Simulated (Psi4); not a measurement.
**M06-L/6-31G(d) (spherical functions) run of C3H4O2 (methylglyoxal)**

Aim: the energy change on altering one bond length of C3H4O2 (methylglyoxal) at M06-L/6-31G* (spherical functions), from 2 runs. 

The results are computed with Psi4 1.11.

1 further run of the same task is left out (it didn't finish). Runs told in other sessions of the task aren't counted.

## Step 1: The molecule

The species is C3H4O2 (9 atoms), meant as a singlet with charge 0. SMILES: `CC(=O)C=O`. The coordinates come from a PBE0-D4/def2-TZVP relaxation. This is one conformer, not always the lowest.

Bond lengths: C1–C2 1.491 Å, C2–O3 1.205 Å, C2–C4 1.530 Å, C4–O5 1.197 Å, C1–H6 1.093 Å, C1–H7 1.088 Å, C1–H8 1.093 Å, C4–H9 1.109 Å. Some angles: C1–C2–O3 125.3°, C1–C2–C4 117.2°, O3–C2–C4 117.5°, C2–C4–O5 123.3°, C2–C1–H6 109.8°, C2–C1–H7 110.1°, C2–C1–H8 109.7°, C2–C4–H9 113.2°, O5–C4–H9 123.5°, H6–C1–H7 110.6°.

## Step 2: The energy at M06-L/6-31G(d) (spherical functions)

Input file c3h4o2.inp:

```
memory 2200 MB

molecule geom {
  0 1
  C     -0.026940    -0.969690    -0.648570
  C      0.468890    -0.038440     0.405630
  O      1.407850    -0.244660     1.131550
  C     -0.277070     1.286110     0.575670
  O     -1.223590     1.597530    -0.088290
  H     -1.078370    -1.207630    -0.467720
  H      0.574650    -1.875840    -0.660340
  H      0.007560    -0.474410    -1.622670
  H      0.147010     1.927040     1.374730
  symmetry c1
  no_reorient
  no_com
}

set {
  puream               true
  e_convergence        1e-09
  d_convergence        1e-08
  scf_type             pk
  dft_radial_points    99
  dft_spherical_points 590
}

e_tot, wfn = energy("m06-l/6-31G*", return_wfn=True)
```

Launch:

```
$ psi4 c3h4o2.inp c3h4o2.out -n 1
```

c3h4o2.out:

```text
[...]
  Running in c1 symmetry.
[...]
  Nuclear repulsion =  160.594026032658036
[...]
  Multiplicity = 1
[...]
  Nalpha       = 19
  Nbeta        = 19
[...]
    Number of basis functions: 78
[...]
   @RKS iter   1:  -266.86845049329168   -3.68610e-01   9.51870e-03 DIIS/ADIIS
[...]
   @RKS iter  12:  -267.11401208880426   -1.34719e-11   9.39739e-09 DIIS
[...]
    Orbital Energies [Eh]
    ---------------------
    Doubly Occupied:
       1A    -19.018468     2A    -19.005073     3A    -10.163749
       4A    -10.161172     5A    -10.071928     6A     -1.053586
       7A     -1.037026     8A     -0.737142     9A     -0.642122
      10A     -0.516881    11A     -0.458536    12A     -0.438431
      13A     -0.435584    14A     -0.400429    15A     -0.382225
      16A     -0.377375    17A     -0.348845    18A     -0.281789
      19A     -0.218667
[...]
  @RKS Final Energy:  -267.11401208880426
   => Energetics <=
    Nuclear Repulsion Energy =            160.5940260326580358
    One-Electron Energy =                -681.2093636417520202
    Two-Electron Energy =                 288.4182354709550964
    DFT Exchange-Correlation Energy =     -34.9169099506653566
    Empirical Dispersion Energy =           0.0000000000000000
    VV10 Nonlocal Energy =                  0.0000000000000000
    Total Energy =                       -267.1140120888042588
[...]
 Multipole Moments:
 ------------------------------------------------------------------------------------
     Multipole            Electronic (a.u.)      Nuclear  (a.u.)        Total (a.u.)
 ------------------------------------------------------------------------------------
 L = 1.  Multiply by 2.5417464519 to convert [e a0] to [Debye]
 Dipole X            :         -4.1116256            3.9952779           -0.1163477
 Dipole Y            :        -20.7852577           20.5224257           -0.2628320
 Dipole Z            :        -17.2234389           16.9441537           -0.2792852
 Magnitude           :                                                    0.4007713
[...]
```

Wall time 27 s (1 thread of AMD EPYC 9R45 (Zen 5), shared host); peak memory 1.5 GiB.

## Step 3: The distorted shape: energy and gradient at M06-L/6-31G(d) (spherical functions)

Input file input.json:

```json
{
  "schema_name": "qcschema_input",
  "schema_version": 1,
  "molecule": {
    "schema_name": "qcschema_molecule",
    "schema_version": 2,
    "symbols": ["C", "C", "O", "C", "O", "H", "H", "H", "H"],
    "geometry": [-0.61933506, -0.9762533, -1.21449863, 0.31764784, 0.78355415, 0.77765065, 2.09202509, 0.39385483, 2.14944063, -1.09201226, 3.28659089, 1.09897968, -2.88067583, 3.8750894, -0.15572288, -2.6062498, -1.42589474, -0.87274166, 1.08593112, -3.54482385, -1.24786175, -0.55413951, -0.04030975, -3.05528085, -0.2906172, 4.49777305, 2.60898423],
    "molecular_charge": 0,
    "molecular_multiplicity": 1,
    "fix_symmetry": "c1"
  },
  "driver": "gradient",
  "model": {
    "method": "m06-l",
    "basis": "6-31G*"
  },
  "keywords": {
    "puream": true,
    "e_convergence": 1e-09,
    "d_convergence": 1e-08,
    "scf_type": "pk",
    "dft_radial_points": 99,
    "dft_spherical_points": 590,
    "scf_properties": ["MULLIKEN_CHARGES", "LOWDIN_CHARGES", "DIPOLE"]
  }
}
```

Launch:

```
$ psi4 --qcschema input.json -n 1 --memory 2200MB
```

stdout:

```text
[...]
  Running in c1 symmetry.
[...]
  Nuclear repulsion =  158.852334396906627
[...]
  Multiplicity = 1
[...]
  Nalpha       = 19
  Nbeta        = 19
[...]
    Number of basis functions: 78
[...]
   @RKS iter   1:  -266.75886682432457   -4.13276e-01   9.69459e-03 DIIS/ADIIS
[...]
   @RKS iter  13:  -267.03606847420753   -5.68434e-12   4.71824e-09 DIIS
[...]
    Orbital Energies [Eh]
    ---------------------
    Doubly Occupied:
       1A    -19.022741     2A    -19.007214     3A    -10.167993
       4A    -10.167511     5A    -10.110715     6A     -1.057773
       7A     -1.039205     8A     -0.732571     9A     -0.639917
      10A     -0.513954    11A     -0.459928    12A     -0.441960
      13A     -0.439215    14A     -0.400173    15A     -0.386507
      16A     -0.351438    17A     -0.317939    18A     -0.283641
      19A     -0.222505
[...]
  @RKS Final Energy:  -267.03606847420753
   => Energetics <=
    Nuclear Repulsion Energy =            158.8523343969066275
    One-Electron Energy =                -677.6359370184291038
    Two-Electron Energy =                 286.5245061124942936
    DFT Exchange-Correlation Energy =     -34.7769719651793352
    Empirical Dispersion Energy =           0.0000000000000000
    VV10 Nonlocal Energy =                  0.0000000000000000
    Total Energy =                       -267.0360684742075250
[...]
 Multipole Moments:
 ------------------------------------------------------------------------------------
     Multipole            Electronic (a.u.)      Nuclear  (a.u.)        Total (a.u.)
 ------------------------------------------------------------------------------------
 L = 1.  Multiply by 2.5417464519 to convert [e a0] to [Debye]
 Dipole X            :          0.1231860           -0.2990243           -0.1758383
 Dipole Y            :          3.0292946           -3.1411579           -0.1118633
 Dipole Z            :          2.0582062           -2.2972352           -0.2390289
 Magnitude           :                                                    0.3171236
[...]
  Mulliken Charges: (a.u.)
   Center  Symbol    Alpha    Beta     Spin     Total
       1     C     3.26375  3.26375  0.00000 -0.52750
       2     C     2.77097  2.77097  0.00000  0.45805
       3     O     4.20942  4.20942  0.00000 -0.41884
       4     C     2.90636  2.90636  0.00000  0.18727
       5     O     4.18573  4.18573  0.00000 -0.37146
       6     H     0.38988  0.38988  0.00000  0.22024
       7     H     0.46127  0.46127  0.00000  0.07745
       8     H     0.38977  0.38977  0.00000  0.22046
       9     H     0.42284  0.42284  0.00000  0.15433
   Total alpha = 19.00000, Total beta = 19.00000, Total charge = -0.00000
[...]
  -Total Gradient:
     Atom            X                  Y                   Z
    ------   -----------------  -----------------  -----------------
       1       -0.040183457446     0.057747765278    -0.000982273408
       2        0.002058993950     0.006693442832     0.005949394406
       3       -0.014815207983     0.000818281870    -0.012999682531
       4       -0.008991968894     0.007846597882    -0.003129678681
       5        0.016170413840    -0.006294603159     0.010704941877
       6       -0.000171463158     0.008214292965     0.000202645722
       7        0.053001789730    -0.079117244748    -0.000551857748
       8       -0.004163219824     0.005583138203     0.004414518260
       9       -0.002882304944    -0.001532374295    -0.003610714006
[...]
```

Run time: 32 s. Hardware: 1 thread of AMD EPYC 9R45 (Zen 5), shared host; peak memory 1.5 GiB.

## Step 4: Summary of results

At M06-L/6-31G* (spherical functions):

| quantity | value |
| --- | --- |
| first shape: total energy | -267.11401 Eh |
| first shape: dipole moment | 1.02 D |
| first shape: HOMO energy | -5.95 eV |
| first shape: LUMO energy | -3.34 eV |
| first shape: HOMO–LUMO gap | 2.61 eV |
| distorted shape: total energy | -267.03607 Eh |
| distorted shape: dipole moment | 0.81 D |
| distorted shape: HOMO energy | -6.05 eV |
| distorted shape: LUMO energy | -3.45 eV |
| distorted shape: HOMO–LUMO gap | 2.61 eV |
| distorted shape: largest force on an atom | 4.897 eV/Å |
| energy change with the C1–H7 bond stretched from 1.088 to 1.632 Å | 2.121 eV |

What this shows: One bond (distorted shape) is far stretched, which a spin-restricted single reference describes badly; a broken-symmetry solution may lie lower. With the C1–H7 bond stretched from 1.088 to 1.632 Å the energy rises by 2.12 eV (49 kcal/mol). The first shape isn't relaxed at this level, so the change isn't measured from a minimum. A restricted reference can't describe the breaking bond well at this length.
